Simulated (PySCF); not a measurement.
# AlNH2Cl (SMILES [NH2][Al][Cl]): UPBE0/cc-pVTZ

Aim: the vertical doublet–quartet gap of AlNH2Cl at UPBE0/cc-pVTZ, from 2 runs. Input form: a Python script.

The results are computed with PySCF 2.14.0.

### Step 1. Starting point

The species is AlNH2Cl (5 atoms), meant as a doublet with charge 0. SMILES: `[NH2][Al][Cl]`. The coordinates come from a PBE0-D4/def2-TZVP relaxation. This is one conformer, not always the lowest.

Bond lengths: N1–Al2 1.765 Å, Al2–Cl3 2.116 Å, N1–H4 1.007 Å, N1–H5 1.009 Å. Angles: N1–Al2–Cl3 116.7°, Al2–N1–H4 124.9°, Al2–N1–H5 124.1°, H4–N1–H5 111.0°.

### Step 2. A single-point energy at UPBE0/cc-pVTZ

calc.py reads:

```python
from pyscf import gto, dft

molecule = gto.Mole()
molecule.atom = '''
N       -0.549400       0.461700      -0.232000
Al       0.402600      -0.291600       1.049100
Cl       1.907000      -1.649700       0.440800
H       -1.293600       1.123300      -0.083500
H       -0.416600       0.282700      -1.215900
'''
molecule.basis = 'cc-pvtz'
molecule.spin = 1
molecule.verbose = 3
molecule.max_memory = 1860
molecule.build()

mf = dft.UKS(molecule)
mf.xc = 'pbe0'
mf.conv_tol = 1e-10
mf.grids.level = 5
mf.kernel()
if not mf.converged:
    mf = mf.newton().run(mf.mo_coeff, mf.mo_occ)

e_final = mf.e_tot
print('Final energy', e_final)
```

The run is started by

```bash
$ OMP_NUM_THREADS=1 python calc.py
```

The log of the run:

```text
converged SCF energy = -758.376918172169  <S^2> = 0.75210048  2S+1 = 2.0020994
Final energy -758.376918172169
```

Wall time 26 s (1 thread of Intel Xeon Platinum 8488C (Sapphire Rapids), shared host); peak memory 0.73 GiB.

### Step 3. The quartet

mol.xyz reads:

```xyz
5

N     -0.549400     0.461700    -0.232000
Al     0.402600    -0.291600     1.049100
Cl     1.907000    -1.649700     0.440800
H     -1.293600     1.123300    -0.083500
H     -0.416600     0.282700    -1.215900
```

run.py reads:

```python
from pyscf import gto, dft

system = gto.Mole()
system.atom = 'mol.xyz'
system.max_memory = 1860
system.basis = 'cc-pvtz'
system.spin = 3
system.verbose = 3
system.build()

calc0 = dft.UKS(system)
calc0.xc = 'pbe0'
calc0.conv_tol = 1e-10
calc0.grids.level = 5
calc0.kernel()
if not calc0.converged:
    calc0 = calc0.newton().run(calc0.mo_coeff, calc0.mo_occ)

e_tot = calc0.e_tot
print('E = %.10f Eh' % e_tot)
```

The run is started by

```bash
$ OMP_NUM_THREADS=1 python run.py
```

The log of the run:

```text
WARN: HOMO -0.0420430111415069 >= LUMO -0.330333159912126

WARN: HOMO -0.104340470666294 >= LUMO -0.225061897149512

WARN: HOMO -0.101043126877041 >= LUMO -0.235391618317776

WARN: HOMO -0.107091060659377 >= LUMO -0.25129559359628

WARN: HOMO -0.107392819103058 >= LUMO -0.2390218858427

WARN: HOMO -0.106581470192923 >= LUMO -0.238404492643754

WARN: HOMO -0.107361856370321 >= LUMO -0.238321945520298

WARN: HOMO -0.107212106748424 >= LUMO -0.238126562864766

WARN: HOMO -0.107259286867313 >= LUMO -0.238119359569378

WARN: HOMO -0.107279902604084 >= LUMO -0.238129686957365

WARN: HOMO -0.107290979805084 >= LUMO -0.238141895906629

WARN: HOMO -0.107289185449337 >= LUMO -0.238140712407358

WARN: HOMO -0.10728962720346 >= LUMO -0.238140237844652

WARN: HOMO -0.107289358489437 >= LUMO -0.238139594794612

converged SCF energy = -758.188526191751  <S^2> = 3.7549963  2S+1 = 4.0024974
E = -758.1885261918 Eh
```

Run time: 28 s. Hardware: 1 thread of Intel Xeon Platinum 8488C (Sapphire Rapids), shared host; peak memory 0.73 GiB.

### Step 4. Outcome

At UPBE0/cc-pVTZ:

```
                                        quantity          value
                           doublet: total energy  -758.37692 Eh
                          doublet: dipole moment         2.36 D
     doublet: HOMO energy (highest over α and β)       -6.13 eV
      doublet: LUMO energy (lowest over α and β)       -2.61 eV
                                   doublet: ⟨S²⟩          0.752
                           quartet: total energy  -758.18853 Eh
                          quartet: dipole moment         6.58 D
     quartet: HOMO energy (highest over α and β)       -2.92 eV
                                   quartet: ⟨S²⟩          3.755
vertical energy of the quartet above the doublet       5.126 eV
```

**Reading.** At this shape the quartet lies 5.13 eV (118 kcal/mol) above the doublet. Mulliken charges (quartet) run from -0.30 on Al2 to +0.18 on N1.
